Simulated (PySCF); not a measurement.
Spectra and structures to be paired. Method used: PySCF 2.14.0, density-fitted response routines, TDDFT CAM-B3LYP/aug-cc-pVTZ, vertical, gas phase, core orbitals frozen in the response. Geometries: PBE0-D3(BJ)/def2-TZVP; one conformer of each isolated species. Triplets are in the Tamm–Dancoff approximation.

A. cyanoacetylene (`C#CC#N`)
B. metadifluorobenzene (`Fc1cccc(c1)F`)
C. ethylene glycol (`OCCO`)

Lowest singlet levels (six at most, fewer where fewer were computed) with oscillator strengths:

1. 5.45 eV (f 0.014); 6.20 eV (f 0.000); 6.55 eV (f 0.000); 6.93 eV (f 0.004); 6.98 eV (f 0.000); 7.01 eV (f 0.544); T1 4.19 eV
2. 6.75 eV (f 0.002); 6.90 eV (f 0.011); 7.48 eV (f 0.012); 7.59 eV (f 0.012); 7.88 eV (f 0.022); 7.92 eV (f 0.048); T1 6.50 eV
3. 5.24 eV (f 0.000); 5.46 eV (f 0.000 summed over 2 states); 7.76 eV (f 0.000); 7.97 eV (f 0.041 summed over 2 states); 8.09 eV (f 0.000 summed over 2 states); 8.37 eV (f 0.039 summed over 2 states); T1 4.27 eV

Question: Which spectrum belongs to which structure?

Answer: 1 = B, 2 = C, 3 = A.
- A: S1 at 5.24 eV, HOMO-1/HOMO→LUMO/LUMO+1 (≥91%); Löwdin shares by element: HOMO (one of a set within 0.03 eV) carbon 72%, nitrogen 24%; LUMO (one of a set within 0.03 eV) carbon 69%, nitrogen 23%; HOMO -10.37 and LUMO -0.55 eV; point group C∞v, 6 of its 10 listed states under f = 0.0005.
- B: S1 at 5.45 eV, HOMO→LUMO+1 (68%), HOMO-1→LUMO+4 (30%); Löwdin shares by element: HOMO carbon 69% or more (atoms not listed hold the other 31%); LUMO hydrogen 86%; HOMO -8.64 and LUMO 0.24 eV; point group C2v, 3 of its 6 listed states under f = 0.0005.
- C: S1 at 6.75 eV, HOMO-1→LUMO (66%), HOMO→LUMO (12%); Löwdin shares by element: HOMO oxygen 56% or more, carbon 25%, hydrogen 7% or more; LUMO hydrogen 74% or more, carbon 7% or more (atoms not listed hold the other 19%); HOMO -9.34 and LUMO 0.09 eV.

A slash joins orbitals within 0.01 eV of each other, whose weights are summed (≥ marks a lower bound).

Run times: 3 timed runs behind this (TDDFT CAM-B3LYP/aug-cc-pVTZ; inputs of 5 to 12 atoms) took 12 s to 2.2 min of wall time each, on 1 to 2 threads of various Arm Neoverse and Intel Xeon processors. The hosts were shared with other jobs.
